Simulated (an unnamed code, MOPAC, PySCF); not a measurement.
Noncovalent pair: CH2O (SMILES C=O) (first 4 atoms) with CH2O (SMILES C=O); geometry from B3LYP-D3(BJ)/def2-TZVP, rigid monomers moved along the line of their centres of mass till C1···O6 is 2.41 Å.
(charge 0, multiplicity 1):
```tsv
atom	x (Å)	y (Å)	z (Å)
C	0.4344	-0.1544	-0.1398
O	-0.1445	0.8975	-0.2220
H	-0.1003	-1.1209	-0.1396
H	1.5356	-0.2159	-0.0809
C	-0.0804	0.6118	2.5951
O	0.4862	-0.3949	2.2607
H	-0.2445	0.8511	3.6614
H	-0.4586	1.3356	1.8516
```

Interaction energies are E(AB) − E(A) − E(B) at the monomers' geometry in the complex; basis-set methods are counterpoise corrected. Rows marked so take none.

Correlated levels freeze the cores. CBS: X⁻³ extrapolation of the correlation energy, Hartree–Fock from the larger set. Rows in 3-21G, 6-31G* carry no dispersion term and start afresh at each structure (6-31G* with six Cartesian d functions). MP2/6-31G* freezes PySCF's default core. The state reached by PM3 isn't checked.

Programs: unnamed code (Gaussian basis) for Hartree–Fock, density functionals and correlated methods; MOPAC for PM3 (differences of heats of formation); PySCF for 3-21G rows, 6-31G* rows, the dispersion terms. Each number belongs to the level named beside it.

Other levels give for the interaction energy: PBE/def2-TZVPPD -13.9; B3LYP/def2-TZVPPD -6.7; B3LYP-D3(BJ)/def2-TZVPPD -15.5; wB97M-V/def2-TZVPPD -14.8; MP2/CBS(aug-cc-pVDZ, aug-cc-pVTZ) + ΔCCSD(T)/aug-cc-pVDZ -12.8 kJ/mol.

### Question
What do these common cheap choices give for the same quantity: PM3, HF/3-21G (no counterpoise), HF/6-31G* (no counterpoise), B3LYP/6-31G*, B3LYP/6-31G* (no counterpoise), M06-2X/6-31G* (no counterpoise), MP2/6-31G*, MP2/6-31G* (no counterpoise)?

### Answer
PM3 25.4; HF/3-21G (no counterpoise) -17.8; HF/6-31G* (no counterpoise) -3.5; B3LYP/6-31G* -3.9; B3LYP/6-31G* (no counterpoise) -13.8; M06-2X/6-31G* (no counterpoise) -23.0; MP2/6-31G* 0.8; MP2/6-31G* (no counterpoise) -13.4 kJ/mol. They span -23.0 to 25.4 kJ/mol.

The unnamed code is an electronic-structure program.
